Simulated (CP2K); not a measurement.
**AlH3 (SMILES [AlH3]) at GFN2-xTB**

Aim: the vertical electron affinity of AlH3 at GFN2-xTB, from 2 runs. 

The results are computed with CP2K 2026.2.

3 further runs of the same task are left out: 1 that didn't finish, 2 set aside as unsound or not needed.

## Step 1: The structure to begin with

The species is AlH3 (4 atoms), meant as a singlet with charge 0. SMILES: `[AlH3]`. The coordinates come from a PBE0-D4/def2-TZVP relaxation.

Bond lengths: Al1–H2 1.586 Å, Al1–H3 1.586 Å, Al1–H4 1.586 Å. Angles: H2–Al1–H3 120.0°, H2–Al1–H4 120.0°, H3–Al1–H4 120.0°.

## Step 2: A single-point energy at GFN2-xTB

Contents of mol.inp:

```
&global
   project_name mol
   run_type ENERGY
   print_level MEDIUM
&end global

&force_eval
   method QUICKSTEP
   &dft
      &qs
         method XTB
         eps_default 1.0E-10
         &xtb
            gfn_type TBLITE
            &tblite
               method GFN2
            &end tblite
            check_atomic_charges F
         &end xtb
      &end qs
      &poisson
         periodic NONE
         poisson_solver ANALYTIC
      &end poisson
      &scf
         scf_guess ATOMIC
         eps_scf 1.0E-06
         max_scf 150
         added_mos 4
         &diagonalization
            algorithm STANDARD
         &end diagonalization
         &mixing
            method DIRECT_P_MIXING
            alpha 0.4
         &end mixing
         &smear ON
            method FERMI_DIRAC
            electronic_temperature [K] 300
         &end smear
      &end scf
      &print
         &moments
            periodic F
            reference COM
            max_moment 1
         &end moments
         &mo ON
            energies T
            occupation_numbers T
            ndigits 6
            &each
               qs_scf 0
            &end each
            add_last NUMERIC
         &end mo
         &hirshfeld OFF
         &end hirshfeld
      &end print
   &end dft
   &subsys
      &cell
         abc 14.1 13.5 14.7
         periodic NONE
      &end cell
      &coord
         Al     0.013700    -0.014800    -0.005100
         H      0.633200     0.670900     1.283600
         H     -1.340800    -0.832000     0.105100
         H      0.749400     0.115700    -1.403900
      &end coord
      &topology
         &center_coordinates
         &end center_coordinates
      &end topology
   &end subsys
&end force_eval
```

On the command line:

```console
$ OMP_NUM_THREADS=1 cp2k.psmp mol.inp > mol.out
```

What it wrote:

```text
CP2K| version string:                                       CP2K version 2026.2
[...]
 GLOBAL| Method name                                                        CP2K
[...]
 GLOBAL| Run type                                                         ENERGY
[...]
                             - Atoms:                                          4
[...]
                             - Spherical basis functions:                     12
[...]
 Number of electrons:                                                          6
[...]
  *** SCF run converged in    10 steps ***
[...]
  Fermi energy:                                                -0.26732756152653
[...]
 TB_DIPOLE| Moment [Debye]         -0.00057646       0.00067762       0.00007104
 TB_DIPOLE| Derivative [a.u.]       0.00000000       0.00000000       0.00000000
[...]
 ENERGY| Total FORCE_EVAL ( QS ) energy [hartree]             -2.587199817901475
[...]
```

Run time: 1.1 s. Hardware: 1 thread of Intel Xeon Platinum 8488C (Sapphire Rapids), shared host; peak memory 0.19 GiB.

## Step 3: The doublet anion

Contents of gas.inp:

```
&FORCE_EVAL
 METHOD QUICKSTEP
 &DFT
  CHARGE -1
  MULTIPLICITY 2
  LSD T
  &QS
   METHOD XTB
   EPS_DEFAULT 1.0E-10
   &XTB
    GFN_TYPE TBLITE
    &TBLITE
     METHOD GFN2
    &END TBLITE
    CHECK_ATOMIC_CHARGES F
   &END XTB
  &END QS
  &POISSON
   PERIODIC NONE
   POISSON_SOLVER ANALYTIC
  &END POISSON
  &SCF
   SCF_GUESS ATOMIC
   EPS_SCF 1.0E-06
   MAX_SCF 150
   ADDED_MOS 4
   &DIAGONALIZATION
    ALGORITHM STANDARD
   &END DIAGONALIZATION
   &MIXING
    METHOD DIRECT_P_MIXING
    ALPHA 0.4
   &END MIXING
   &SMEAR ON
    METHOD FERMI_DIRAC
    ELECTRONIC_TEMPERATURE [K] 300
   &END SMEAR
  &END SCF
  &PRINT
   &MOMENTS
    PERIODIC F
    REFERENCE COM
    MAX_MOMENT 1
   &END MOMENTS
   &MO ON
    ENERGIES T
    OCCUPATION_NUMBERS T
    NDIGITS 6
    &EACH
     QS_SCF 0
    &END EACH
    ADD_LAST NUMERIC
   &END MO
   &HIRSHFELD OFF
   &END HIRSHFELD
  &END PRINT
 &END DFT
 ! structure
 &SUBSYS
  &CELL
   ABC 14.1 13.5 14.7
   PERIODIC NONE
  &END CELL
  &COORD
   Al     0.013700    -0.014800    -0.005100
   H      0.633200     0.670900     1.283600
   H     -1.340800    -0.832000     0.105100
   H      0.749400     0.115700    -1.403900
  &END COORD
  &TOPOLOGY
   &CENTER_COORDINATES
   &END CENTER_COORDINATES
  &END TOPOLOGY
 &END SUBSYS
&END FORCE_EVAL

&GLOBAL
 PROJECT gas
 RUN_TYPE ENERGY
 PRINT_LEVEL MEDIUM
&END GLOBAL
```

On the command line:

```console
$ OMP_NUM_THREADS=1 cp2k.psmp -i gas.inp > gas.out 2>&1
```

What it wrote:

```text
CP2K| version string:                                       CP2K version 2026.2
[...]
 GLOBAL| Method name                                                        CP2K
[...]
 GLOBAL| Run type                                                         ENERGY
[...]
                             - Atoms:                                          4
[...]
                             - Spherical basis functions:                     12
[...]
 Number of electrons:                                                          4
[...]
  *** SCF run converged in    15 steps ***
[...]
  Fermi energy:                                                 0.01319053599921
[...]
 TB_DIPOLE| Moment [Debye]         -0.00089953       0.00102729       0.00011195
 TB_DIPOLE| Derivative [a.u.]       0.00000000       0.00000000       0.00000000
[...]
 ENERGY| Total FORCE_EVAL ( QS ) energy [hartree]             -2.689583363132934
[...]
```

It took 1.2 s on 1 thread of Intel Xeon Platinum 8488C (Sapphire Rapids), shared host; peak memory 0.19 GiB.

## Step 4: What came out

Level: GFN2-xTB.

```
                                               quantity        value
                             singlet AlH3: total energy  -2.58720 Eh
singlet AlH3: dipole moment (from atomic charges alone)       0.00 D
                              singlet AlH3: HOMO energy    -11.53 eV
                              singlet AlH3: LUMO energy     -6.34 eV
                            singlet AlH3: HOMO–LUMO gap      5.19 eV
                            doublet anion: total energy  -2.68958 Eh
      doublet anion: HOMO energy (highest over α and β)     -0.08 eV
       doublet anion: LUMO energy (lowest over α and β)      0.80 eV
      vertical electron affinity (to the doublet anion)     2.786 eV
```

At fixed nuclei the extra electron is bound by 2.79 eV (64 kcal/mol). A minimal valence basis can't be trusted even for the sign of an electron affinity. No empirical shift is applied, and without it xTB methods put this difference several eV too high.
